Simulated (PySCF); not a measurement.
Identify the unknown among the candidates.

All candidates are C3H2ClNS.

* Valence photoelectron: vertical ionisation energy: 9.76 eV [ΔSCF PBE0/def2-SVPD]
* UV, strongest line: among the 10 lowest singlet transitions: S2 at 5.63 eV (220 nm, f = 0.114) [TDDFT PBE0/def2-SVPD]
* Dipole: 1.70 D [PBE0/def2-SVPD]
* Rotational structure: rotational constants A, B, C: 5.760, 1.863, 1.408 GHz [PBE0-D3(BJ)/def2-SVP]
* 13C NMR: chemical shifts (computed TMS as zero) by class: 169.2 (1 C), 161.1 (1 C), 127.7 (1 C) ppm [GIAO PBE0/pcSseg-1]
* Triplet: lowest triplet excitation (Tamm–Dancoff): 3.82 eV [TDA PBE0/def2-SVPD]

The electronic properties come from PySCF, for the isolated species, density fitting. Levels stand in brackets. Isolated species at its PBE0-D3(BJ)/def2-SVP geometry, gas phase. Each NMR value is the plain mean over a class of atoms that symmetry, rotation or inversion makes alike.

Task: Which candidate is it?
A. `Clc1ccns1`
B. `Clc1cscn1`
C. `Clc1cnsc1`
D. `Clc1cncs1`

Result: A. It is `Clc1ccns1`. Numbering: `[Cl:1][c:2]1[cH:3][cH:4][n:5][s:6]1`. Its formula, C3H2ClNS, gives 3 degrees of unsaturation: 1 ring and 2 π bonds in the structure found (Kekulé form). 3 carbons fall into 3 classes; from least to most shielded: aromatic C–Cl carbon [C2] (169.2 ppm), aromatic CH next to a ring nitrogen [C4] (161.1 ppm), aromatic CH carbon [C3] (127.7 ppm). The first electron is taken from the HOMO, whose largest Löwdin shares are 0.25 on the aryl chlorine, 0.23 on the pyridine-type nitrogen, 0.22 on the aromatic C–Cl carbon and 0.12 on the aromatic CH carbon. The optimised geometry has point group Cs and is an asymmetric top.

The others, at the same levels:
- `Clc1cnsc1` fails: its computed 13C shifts are 161.0 (1 C), 151.0 (1 C), 133.3 (1 C) ppm, rotational constant A is 7.577 GHz (against 5.760 GHz) and smallest rotational constant is 1.270 GHz (against 1.408 GHz).
- `Clc1cncs1` fails: its computed 13C shifts are 155.1 (1 C), 146.0 (1 C), 141.9 (1 C) ppm, vertical ionisation energy is 9.31 eV (against 9.76 eV) and lowest triplet excitation (Tamm–Dancoff) is 3.58 eV (against 3.82 eV).
- `Clc1cscn1` fails: its computed 13C shifts are 155.7 (1 C), 151.2 (1 C), 120.7 (1 C) ppm, vertical ionisation energy is 9.31 eV (against 9.76 eV) and lowest triplet excitation (Tamm–Dancoff) is 3.60 eV (against 3.82 eV).

Wall times with 8 atoms in the input: PBE0/pcSseg-1 NMR shielding (4 runs), 9.1 to 20 s each; PBE0-D3(BJ)/def2-SVP geometry optimisation (2 runs), 18 to 21 s each; TDDFT PBE0/def2-SVPD (3 runs), 37 s to 2.1 min each. They ran on one thread (processor not recorded). This isn't a like-for-like benchmark.
